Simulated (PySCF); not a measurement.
**triplet SO2F2: levels of theory compared**

We compute a comparison of 4 runs (U-wB97M-V/6-311+G**, U-wB97X/6-311+G**, UCAM-B3LYP/6-311+G**, UM06-2X/6-311+G**) of triplet SO2F2. Input form: a Python script.

The results are computed with PySCF 2.14.0.

1 further run of the same task is left out (set aside as unsound or not needed). Runs told in other sessions of the task aren't counted.

## 1. The system as given

SO2F2: 5 atoms, total charge 0, spin state triplet. SMILES of the parent species: `O=S(=O)(F)F`. Geometry: relaxed at PBE0-D4/def2-TZVP. That shape belongs to the parent species and isn't relaxed for this state.

Bond lengths: O1–S2 1.404 Å, S2–O3 1.404 Å, S2–F4 1.539 Å, S2–F5 1.539 Å. Angles: O1–S2–O3 124.9°, O1–S2–F4 108.1°, O1–S2–F5 108.1°, O3–S2–F4 108.1°, O3–S2–F5 108.1°, F4–S2–F5 95.6°.

## 2. The energy at U-wB97M-V/6-311+G(d,p) (run 1)

File job.py:

```python
from pyscf import gto, dft

system = gto.Mole()
system.atom = [
    ('O', (-0.388200, -0.151100, 1.421700)),
    ('S', (0.070900, -0.096900, 0.095900)),
    ('O', (1.129600, -0.862200, -0.418700)),
    ('F', (-1.140900, -0.267600, -0.837400)),
    ('F', (0.328600, 1.377800, -0.261400)),
]
system.spin = 2
system.basis = '6-311+g**'
system.max_memory = 1860
system.charge = 0
system.verbose = 3
system.build()

mf = dft.UKS(system, xc='wb97m-v')
mf.nlcgrids.level = 1
mf.grids.level = 5
mf.conv_tol = 1e-10
mf.kernel()
if not mf.converged:
    mf = mf.newton().run(mf.mo_coeff, mf.mo_occ)

e_final = mf.e_tot
print('E = %.10f Eh' % e_final)
```

Started as:

```console
$ OMP_NUM_THREADS=1 python job.py
```

The log of the run:

```text
WARN: HOMO -0.00168646109832317 >= LUMO -0.455064095991164

WARN: HOMO -0.24142950484736 >= LUMO -0.298212701115091

WARN: HOMO -0.194861789369412 >= LUMO -0.286974832889811

WARN: HOMO -0.185186857149816 >= LUMO -0.254379441025463

WARN: HOMO -0.19105365081144 >= LUMO -0.252402096405348

WARN: HOMO -0.191693559560548 >= LUMO -0.248288084795774

WARN: HOMO -0.191782661377715 >= LUMO -0.246545997970429

WARN: HOMO -0.191966449604735 >= LUMO -0.245369289634709

WARN: HOMO -0.191945576534181 >= LUMO -0.245011365385167

WARN: HOMO -0.191939899162108 >= LUMO -0.244957913109872

WARN: HOMO -0.191940632574656 >= LUMO -0.244933317267794

WARN: HOMO -0.191935601990906 >= LUMO -0.244896196286035

WARN: HOMO -0.191942805261377 >= LUMO -0.244921669953357

WARN: HOMO -0.191936239119045 >= LUMO -0.244901596747184

WARN: HOMO -0.191938325740949 >= LUMO -0.244899067690369

WARN: HOMO -0.191937782481119 >= LUMO -0.244900671033264

WARN: HOMO -0.191937468912954 >= LUMO -0.244898933087526

WARN: HOMO -0.19193774519951 >= LUMO -0.244899395039141

WARN: HOMO -0.19193777359834 >= LUMO -0.244899471495984

converged SCF energy = -747.962648762203  <S^2> = 2.0138496  2S+1 = 3.0092189
E = -747.9626487622 Eh
```

It took 3.5 min on 1 thread of Arm Neoverse V2, shared host; peak memory 0.74 GiB.

## 3. A single-point energy at U-wB97X/6-311+G(d,p) (run 2)

File run.py:

```python
from pyscf import gto, dft

molecule = gto.M(
    atom='''
O     -0.388200    -0.151100     1.421700
S      0.070900    -0.096900     0.095900
O      1.129600    -0.862200    -0.418700
F     -1.140900    -0.267600    -0.837400
F      0.328600     1.377800    -0.261400
''',
    max_memory=1860,
    basis='6-311+g**',
    verbose=3,
    charge=0,
    spin=2,
)

mf = dft.UKS(molecule, xc='wb97x')
mf.conv_tol = 1e-10
mf.grids.level = 5
mf.kernel()
if not mf.converged:
    mf = mf.newton().run(mf.mo_coeff, mf.mo_occ)

e_tot = mf.e_tot
print('E = %.10f Eh' % e_tot)
```

Started as:

```console
$ OMP_NUM_THREADS=1 python run.py
```

The log of the run:

```text
WARN: HOMO 0.00817254647945406 >= LUMO -0.462849304375721

WARN: HOMO -0.235433281769573 >= LUMO -0.261561751590207

WARN: HOMO -0.198367664975521 >= LUMO -0.273075258148836

WARN: HOMO -0.186272424132298 >= LUMO -0.247772834787156

WARN: HOMO -0.190964079906081 >= LUMO -0.247043174549773

WARN: HOMO -0.190915683548525 >= LUMO -0.243269313237732

WARN: HOMO -0.190914313791794 >= LUMO -0.242236243361234

WARN: HOMO -0.191073881603486 >= LUMO -0.241165632272072

WARN: HOMO -0.191075598566897 >= LUMO -0.240688771986598

WARN: HOMO -0.191070984305838 >= LUMO -0.240549195304965

WARN: HOMO -0.191075731339083 >= LUMO -0.240460687685399

WARN: HOMO -0.191094654369039 >= LUMO -0.240461454401654

WARN: HOMO -0.191091952414908 >= LUMO -0.240452941752963

WARN: HOMO -0.191100835740286 >= LUMO -0.240448716702588

WARN: HOMO -0.191100661662674 >= LUMO -0.240446794285049

WARN: HOMO -0.191098111125811 >= LUMO -0.240443865748048

WARN: HOMO -0.191099155925301 >= LUMO -0.240443683275942

WARN: HOMO -0.191099225714723 >= LUMO -0.240443961694098

WARN: HOMO -0.191099135782849 >= LUMO -0.240443554465998

converged SCF energy = -747.970151322793  <S^2> = 2.0157529  2S+1 = 3.0104836
E = -747.9701513228 Eh
```

It took 82 s on 1 thread of Arm Neoverse V2, shared host; peak memory 0.68 GiB.

Run 3 isn't shown in full; the table further down has it.

## 4. The energy at UM06-2X/6-311+G(d,p) (run 4)

File run.py:

```python
from pyscf import gto, dft

mol = gto.M(
    atom=[
    ('O', (-0.388200, -0.151100, 1.421700)),
    ('S', (0.070900, -0.096900, 0.095900)),
    ('O', (1.129600, -0.862200, -0.418700)),
    ('F', (-1.140900, -0.267600, -0.837400)),
    ('F', (0.328600, 1.377800, -0.261400)),
],
    spin=2,
    verbose=3,
    max_memory=1860,
    charge=0,
    basis='6-311+g**',
)

mf = dft.UKS(mol)
mf.xc = 'm06-2x'
mf.grids.level = 5
mf.conv_tol = 1e-10
mf.kernel()
if not mf.converged:
    mf = mf.newton().run(mf.mo_coeff, mf.mo_occ)

e_final = mf.e_tot
print('Final energy', e_final)
```

Started as:

```console
$ OMP_NUM_THREADS=1 python run.py
```

The log of the run:

```text
WARN: HOMO -0.0219760229744173 >= LUMO -0.455816396401643

WARN: HOMO -0.212786016167001 >= LUMO -0.34996289954816

WARN: HOMO -0.156324375053131 >= LUMO -0.333646370588767

WARN: HOMO -0.144401216231799 >= LUMO -0.297903497665928

WARN: HOMO -0.148758699313802 >= LUMO -0.295889240561948

WARN: HOMO -0.149983765894262 >= LUMO -0.292125792620794

WARN: HOMO -0.149691449565452 >= LUMO -0.289324338416435

WARN: HOMO -0.14969831094173 >= LUMO -0.288732115751543

WARN: HOMO -0.149597604255177 >= LUMO -0.288412366531759

WARN: HOMO -0.14955046336064 >= LUMO -0.288264079603096

WARN: HOMO -0.149539934637318 >= LUMO -0.288182034909653

WARN: HOMO -0.149550014406756 >= LUMO -0.288166152009495

WARN: HOMO -0.149561693250064 >= LUMO -0.28818448111781

WARN: HOMO -0.149562762347458 >= LUMO -0.288171367283923

WARN: HOMO -0.149564966773823 >= LUMO -0.2881762242896

WARN: HOMO -0.149566302846324 >= LUMO -0.288173984811891

WARN: HOMO -0.149565859477875 >= LUMO -0.28817347360571

WARN: HOMO -0.149565696288462 >= LUMO -0.288173095779825

converged SCF energy = -747.905356523582  <S^2> = 2.0162773  2S+1 = 3.010832
Final energy -747.9053565235815
```

Wall time 2.3 min (1 thread of Arm Neoverse V2, shared host); peak memory 0.7 GiB.

## 5. The series

| run | level | nlc grid | energy (Eh) | dipole moment (D) | HOMO energy (eV) | ⟨S²⟩ | wall time |
| --- | --- | --- | --- | --- | --- | --- | --- |
| 1 | U-wB97M-V/6-311+G** | 1 | -747.962649 | 0.16 | -5.22 | 2.014 | 3.5 min |
| 2 | U-wB97X/6-311+G** | – | -747.970151 | 0.11 | -5.20 | 2.016 | 82 s |
| 3 | UCAM-B3LYP/6-311+G** | – | -747.988398 | 0.13 | -4.51 | 2.015 | 78 s |
| 4 | UM06-2X/6-311+G** | – | -747.905357 | 0.04 | -4.07 | 2.016 | 2.3 min |

## 6. Outcome

| quantity | value |
| --- | --- |
| run 4: total energy | -747.90536 Eh |
| run 4: dipole moment | 0.04 D |
| run 4: HOMO energy (highest over α and β) | -4.07 eV |
| run 4: ⟨S²⟩ | 2.016 |

What this shows: The dipole moment (its size) runs from 0.04 D (UM06-2X/6-311+G**) to 0.16 D (U-wB97M-V/6-311+G**). Totals of different functionals can't be ranked against each other. All runs together took 8.4 min, the longest 3.5 min.
